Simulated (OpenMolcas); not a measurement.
# singlet [BF2]+: HF/STO-3G

Aim: the energy of singlet [BF2]+. 

The results are computed with OpenMolcas 26.06.

**1. The molecule**

[BF2]+ has 3 atoms, charge +1, and is taken as a singlet. As SMILES of the parent species, `F[B]F`. The shape is that of a PBE0-D4/def2-TZVP optimisation. That shape belongs to the parent species and isn't relaxed for this state.

Bond lengths: F1–B2 1.306 Å, B2–F3 1.306 Å. Angles: F1–B2–F3 121.1°.

**2. A single-point energy at HF/STO-3G**

Input file mol.xyz:

```xyz
3

F      0.513100    -1.044300     0.160000
B      0.279000     0.240500     0.181300
F     -0.802900     0.738900    -0.354600
```

Input file step1.inp:

```
&GATEWAY
  BasLib=$CurrDir
  Coord=mol.xyz
  Basis=STO-3G
  Group=NoSym

&SEWARD

&SCF
  Charge=1
  PrOrbitals=1 1
```

The basis set STO-3G is read from a file made from the Basis Set Exchange's data (not shown).

On the command line:

```
$ export MOLCAS_MEM=1860
$ pymolcas step1.inp > step1.log
```

The log of the run:

```text
--- Start Module: gateway ---

                                              &GATEWAY

                       available to each process: 1.9 GB of memory, 1 thread

 Basis Set     1 Label: F.STO-3G
 Basis set is read from library:.
 basistype.tbl is not found

 Basis Set     2 Label: B.STO-3G
 Basis set is read from library:.
 basistype.tbl is not found

 Basis Set     3 Label: F.STO-3G
 Basis set is read from library:.
 basistype.tbl is not found

++    Symmetry information:
      ---------------------

                    Character Table for C1

                             E
                    a        1  x, y, xy, Rz, z, xz, Ry, yz, Rx, I
--

++    Basis set information:
      ----------------------

      Basis set label: F.STO-3G.........

[... 122 lines left out ...]
      Nuclear repulsion energy =   55.30228428
[... 42 lines left out ...]
++ Convergence information
                                   SCF        iterations: Energy and convergence statistics
[... 22 lines left out ...]
       Convergence after  14 Iterations
[... 3 lines left out ...]
 *                                             SCF/KS-DFT Program, Final results                                             *
 *                                                       Final Results                                                       *
[... 47 lines left out ...]
      Total electronic charge=   22.000000

      Total            charge=    1.000000
--

++    Molecular properties:
      ---------------------

      Charge (e):
                      =    1.0000
      Dipole Moment (debye):
      Origin of the operator (angstrom)=   -0.0497   -0.0644   -0.0347
                   X=  2.1202E+00               Y=  1.9666E+00               Z=  1.3935E+00           Total=  3.2101E+00
      Center of Charge (angstrom)
                     X=    0.39174763               Y=    0.34506755               Z=    0.25539948
      Quadrupole Moment (debye*angstrom):
      Origin of the operator (angstrom)=   -0.0497   -0.0644   -0.0347
                  XX= -1.0134E+01              XY=  1.3174E+00              XZ=  4.2656E-01              YY= -1.0569E+01
                  YZ=  7.3051E-01              ZZ= -1.0311E+01
      In traceless form (debye*angstrom)
                  XX=  3.0661E-01              XY=  1.9761E+00              XZ=  6.3984E-01              YY= -3.4671E-01
                  YZ=  1.0958E+00              ZZ=  4.0097E-02
--

--- Stop Module: scf /rc=_RC_ALL_IS_WELL_ ---

.##################.
.# Happy landing! #.
.##################.

    Timing: Wall=0.86 User=0.59 System=0.26
```

Run time: 1 s. Hardware: 1 thread of Intel Xeon 6975P-C (Granite Rapids), shared host; peak memory 0.37 GiB.

**3. Results**

At HF/STO-3G:

| quantity | value |
| --- | --- |
| total energy | -220.21382 Eh |
| HOMO energy | -23.83 eV |
| LUMO energy | -6.71 eV |
| HOMO–LUMO gap | 17.12 eV |

**Reading.** Mulliken charges run from +0.01 on F1 to +0.99 on B2.
